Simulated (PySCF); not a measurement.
Computed spectra and the visible range. Vertical TDDFT excitations of isolated species (PySCF; the level stands beside each; core orbitals frozen in the response), one conformer each, no solvent. Relativistic effects are left out although some hold elements past zinc. Ions are computed without counter-ions or solvent.

1. `C=S` (CH2S)
2. `CCSS/C=C/C=O` (C5H8OS2)
3. `CCCC[NH2+]C` ([C5H14N]+)
4. `C=C[SiH2][SiH2][SiH3]` (C2H10Si3)
5. `Clc1cocn1` (C3H2ClNO)
6. `COC1=CC=C/C1=C/Cl` (C7H7ClO)
7. `CCC1=COC=CO1` (C6H8O2)
8. `F[Si](F)(F)Br` (BrF3Si)
9. `[Se]1[Se][Se][Se][Se][Se][Se][Se]1` (Se8)

Problem. For which of them does the calculation put a singlet between 380 and 750 nm?

Solution. 1 and 6.

1. (CAM-B3LYP/def2-SVPD on a GFN2-xTB geometry) 561 nm (f 0.000); 198 nm (f 0.020); 193 nm (f 0.207); 183 nm (f 0.066); 182 nm (f 0.004). S1 lies in the visible range (380 to 750 nm), at 561 nm, dark in the vertical dipole picture (f under 0.0005); light of that wavelength is green to yellow-green, and its complementary colour is purple to violet; a Tamm–Dancoff triplet lies at 744 nm, without intensity as long as spin–orbit coupling is left out.
2. (CAM-B3LYP/def2-SVPD on a GFN2-xTB geometry) 318 nm (f 0.000); 262 nm (f 0.001); 248 nm (f 0.071); 247 nm (f 0.467); 226 nm (f 0.014).
3. (CAM-B3LYP/def2-SVPD on a GFN2-xTB geometry) 143 nm (f 0.005); 139 nm (f 0.010); 137 nm (f 0.016); 129 nm (f 0.015); 127 nm (f 0.023).
4. (CAM-B3LYP/def2-SVPD on a GFN2-xTB geometry) 193 nm (f 0.445); 181 nm (f 0.091); 179 nm (f 0.001); 175 nm (f 0.192); 170 nm (f 0.005).
5. (PBE0/def2-SVPD on a GFN2-xTB geometry) 207 nm (f 0.088); 190 nm (f 0.002); 184 nm (f 0.000); 176 nm (f 0.000); 174 nm (f 0.095).
6. (PBE0/def2-SVPD on a GFN2-xTB geometry) 439 nm (f 0.017); 248 nm (f 0.445); 231 nm (f 0.000); 220 nm (f 0.004); 214 nm (f 0.000). S1 lies in the visible range (380 to 750 nm), at 439 nm, f = 0.017; light of that wavelength is blue, and its complementary colour is yellow; a Tamm–Dancoff triplet lies at 655 nm, without intensity as long as spin–orbit coupling is left out.
7. (PBE0/def2-SVPD on a GFN2-xTB geometry) 301 nm (f 0.002); 253 nm (f 0.014); 218 nm (f 0.006); 211 nm (f 0.007); 203 nm (f 0.001).
8. (B3LYP/def2-SVPD on a PBE0-D3(BJ)/def2-SVP geometry) 171 nm (f 0.056 summed over 2 states); 139 nm (f 0.000); 138 nm (f 0.022 summed over 2 states); 137 nm (f 0.053 summed over 2 states); 134 nm (f 0.005).
9. (CAM-B3LYP/def2-SVPD on a PBE0-D3(BJ)/def2-SVP geometry) 352 nm (f 0.000); 349 nm (f 0.000); 339 nm (f 0.000); 338 nm (f 0.000); 336 nm (f 0.001). No computed singlet lies in the visible range (380 to 750 nm); the lowest, at 352 nm, stands 0.26 eV above its violet end (3.26 eV); a Tamm–Dancoff triplet lies at 419 nm, without intensity as long as spin–orbit coupling is left out.

Wall time of the runs: TDDFT B3LYP/def2-SVPD (5 atoms), 15 s; TDDFT PBE0/def2-SVPD (3 runs, 8 to 16 atoms), 23 s to 2.1 min each; TDDFT CAM-B3LYP/def2-SVPD (5 runs, 4 to 20 atoms), 1.6 s to 36 min each. They ran on one thread of various AMD EPYC, Arm Neoverse and Intel Xeon processors (where recorded). The times give a sense of scale, and aren't a controlled comparison. Some hosts were shared with other jobs.
